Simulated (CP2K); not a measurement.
# CH5BN (SMILES B[N]C): PM3

Aim: the vertical doublet–quartet gap of CH5BN at PM3, from 2 runs. 

Program for the calculation: CP2K 2026.2.

2 further runs of the same task are left out: 2 set aside as unsound or not needed.

## (1) The molecule

CH5BN has 8 atoms, charge 0, and is taken as a doublet. SMILES: `B[N]C`. The coordinates come from a PBE0-D4/def2-TZVP relaxation.

Bond lengths: B1–N2 1.332 Å, N2–C3 1.390 Å, B1–H4 1.210 Å, B1–H5 1.203 Å, C3–H6 1.096 Å, C3–H7 1.096 Å, C3–H8 1.102 Å. Angles: B1–N2–C3 164.6°, N2–B1–H4 118.7°, N2–B1–H5 121.1°, N2–C3–H6 112.2°, N2–C3–H7 112.2°, N2–C3–H8 109.0°, H4–B1–H5 120.3°, H6–C3–H7 109.2°, H6–C3–H8 107.0°, H7–C3–H8 107.0°.

## (2) A single-point energy at PM3

molecule.xyz

```xyz
8

B     -0.373900     1.096100    -0.965000
N      0.058500     0.275600    -0.008700
C      0.339600    -0.835900     0.776800
H     -1.007800     0.632300    -1.885400
H     -0.143000     2.276400    -0.921600
H     -0.096400    -0.755000     1.778600
H      1.416200    -1.018200     0.865300
H     -0.101000    -1.728600     0.304400
```

qs.inp

```
&GLOBAL
   PROJECT qs
   RUN_TYPE ENERGY
   PRINT_LEVEL MEDIUM
&END GLOBAL

&FORCE_EVAL
   METHOD QS
   &DFT
      MULTIPLICITY 2
      UKS T
      &QS
         METHOD PM3
         EPS_DEFAULT 1.0E-10
         &SE
            &COULOMB
               CUTOFF [angstrom] 50
               RC_RANGE [angstrom] 0
            &END COULOMB
            &EXCHANGE
               CUTOFF [angstrom] 50
               RC_RANGE [angstrom] 0
            &END EXCHANGE
         &END SE
      &END QS
      ! cluster boundary conditions
      &POISSON
         PERIODIC NONE
         POISSON_SOLVER ANALYTIC
      &END POISSON
      ! self-consistent field
      &SCF
         SCF_GUESS ATOMIC
         EPS_SCF 1.0E-06
         MAX_SCF 50
         &OT
            MINIMIZER DIIS
            PRECONDITIONER FULL_ALL
         &END OT
         &OUTER_SCF
            EPS_SCF 1.0E-06
            MAX_SCF 8
         &END OUTER_SCF
      &END SCF
      &PRINT
         &MOMENTS
            PERIODIC F
            REFERENCE COM
            MAX_MOMENT 1
         &END MOMENTS
         &MO_CUBES
            NLUMO 3
            NHOMO -1
            WRITE_CUBE F
         &END MO_CUBES
         &HIRSHFELD OFF
         &END HIRSHFELD
      &END PRINT
   &END DFT
   &SUBSYS
      &CELL
         ABC 10.4 12 11.7
         PERIODIC NONE
      &END CELL
      &TOPOLOGY
         COORD_FILE_NAME molecule.xyz
         COORD_FILE_FORMAT XYZ
         &CENTER_COORDINATES
         &END CENTER_COORDINATES
      &END TOPOLOGY
   &END SUBSYS
&END FORCE_EVAL
```

The run is started by

```bash
$ OMP_NUM_THREADS=1 cp2k.psmp qs.inp > qs.out
```

What it wrote:

```text
CP2K| version string:                                       CP2K version 2026.2
[...]
 GLOBAL| Method name                                                        CP2K
[...]
 GLOBAL| Run type                                                         ENERGY
[...]
                             - Atoms:                                          8
[...]
                             - Spherical basis functions:                     17
[...]
 Number of electrons:                                                          9
[...]
     1 OT DIIS     0.15E+00    0.0     0.16781474       -12.0346696887 -1.20E+01
[...]
    13 OT DIIS     0.15E+00    0.0     0.00000056       -15.2344029409 -9.71E-10
  *** SCF run converged in    13 steps ***
  Core-core repulsion energy [eV]:                            779.89211308399388
  Core Hamiltonian energy [eV]:                              -619.34051513001998
  Two-electron integral energy [eV]:                        -1150.20156840603227
  Electronic energy [eV]:                                   -1194.44129933303611
  Total energy [eV]:                                         -414.54918624904224
  Atomic reference energy [eV]:                               415.81205545657201
  Heat of formation [kcal/mol]:                                29.12245807303961
[...]
 SE_DIPOLE| Moment [Debye]         -0.42080327       1.60268067      -1.15832951
 SE_DIPOLE| Derivative [a.u.]       0.00000000       0.00000000       0.00000000
 *** WARNING in qs_scf_post_se.F:140 :: Printing of MO cube files not ***
 *** implemented for Semi-Empirical method.                           ***
 ENERGY| Total FORCE_EVAL ( QS ) energy [hartree]            -15.234402940854512
[...]
```

Run time: 1.2 s. Hardware: 1 thread of Arm Neoverse V1, shared host.

## (3) The quartet at the same level

molecule.xyz is that of step 2.

qs.inp

```
&GLOBAL
  PROJECT_NAME qs
  RUN_TYPE ENERGY
  PRINT_LEVEL MEDIUM
&END

&FORCE_EVAL
  METHOD QS
  &DFT
    MULTIPLICITY 4
    UNRESTRICTED_KOHN_SHAM T
    &QS
      METHOD PM3
      EPS_DEFAULT 1.0E-10
      &SE
        &COULOMB
          CUTOFF [angstrom] 50
          RC_RANGE [angstrom] 0
        &END
        &EXCHANGE
          CUTOFF [angstrom] 50
          RC_RANGE [angstrom] 0
        &END
      &END
    &END
    &POISSON
      PERIODIC NONE
      POISSON_SOLVER ANALYTIC
    &END
    ! SCF settings
    &SCF
      SCF_GUESS ATOMIC
      EPS_SCF 1.0E-06
      MAX_SCF 50
      &OT
        MINIMIZER DIIS
        PRECONDITIONER FULL_ALL
      &END
      &OUTER_SCF
        EPS_SCF 1.0E-06
        MAX_SCF 8
      &END
    &END
    &PRINT
      &MOMENTS
        PERIODIC F
        REFERENCE COM
        MAX_MOMENT 1
      &END
      &MO_CUBES
        NLUMO 3
        NHOMO -1
        WRITE_CUBE F
      &END
      &HIRSHFELD OFF
      &END
    &END
  &END
  ! structure
  &SUBSYS
    ! vacuum box
    &CELL
      ABC 10.4 12 11.7
      PERIODIC NONE
    &END
    &TOPOLOGY
      COORD_FILE_NAME molecule.xyz
      COORD_FILE_FORMAT XYZ
      &CENTER_COORDINATES
      &END
    &END
  &END
&END
```

The run is started by

```bash
$ OMP_NUM_THREADS=1 cp2k.psmp qs.inp > qs.out
```

What it wrote:

```text
CP2K| version string:                                       CP2K version 2026.2
[...]
 GLOBAL| Method name                                                        CP2K
[...]
 GLOBAL| Run type                                                         ENERGY
[...]
                             - Atoms:                                          8
[...]
                             - Spherical basis functions:                     17
[...]
 Number of electrons:                                                         10
[...]
     1 OT DIIS     0.15E+00    0.0     0.18051292       -12.1173095745 -1.21E+01
[...]
    38 OT SD       0.15E+00    0.0     0.00000091       -15.1046706135 -1.18E-09
  *** SCF run converged in    38 steps ***
  Core-core repulsion energy [eV]:                            779.89211308399388
  Core Hamiltonian energy [eV]:                              -609.92243682664594
  Two-electron integral energy [eV]:                        -1161.97733269544187
  Electronic energy [eV]:                                   -1190.91110317436687
  Total energy [eV]:                                         -411.01899009037311
  Atomic reference energy [eV]:                               415.81205545657201
  Heat of formation [kcal/mol]:                               110.53072189597637
[...]
 SE_DIPOLE| Moment [Debye]         -1.46987738       3.51852749      -3.42058114
 SE_DIPOLE| Derivative [a.u.]       0.00000000       0.00000000       0.00000000
 *** WARNING in qs_scf_post_se.F:140 :: Printing of MO cube files not ***
 *** implemented for Semi-Empirical method.                           ***
 ENERGY| Total FORCE_EVAL ( QS ) energy [hartree]            -15.104670613484526
[...]
```

Wall time 1.8 s (1 thread of Arm Neoverse V1, shared host).

## (4) Outcome

Level: PM3.

| quantity | value |
| --- | --- |
| doublet: total energy | -15.23440 Eh |
| doublet: dipole moment | 2.02 D |
| doublet: heat of formation | 29.1 kcal/mol |
| quartet: total energy | -15.10467 Eh |
| quartet: dipole moment | 5.12 D |
| quartet: heat of formation | 110.5 kcal/mol |
| vertical energy of the quartet above the doublet | 3.530 eV |

In words: At this shape the quartet lies 3.53 eV (341 kJ/mol) above the doublet.
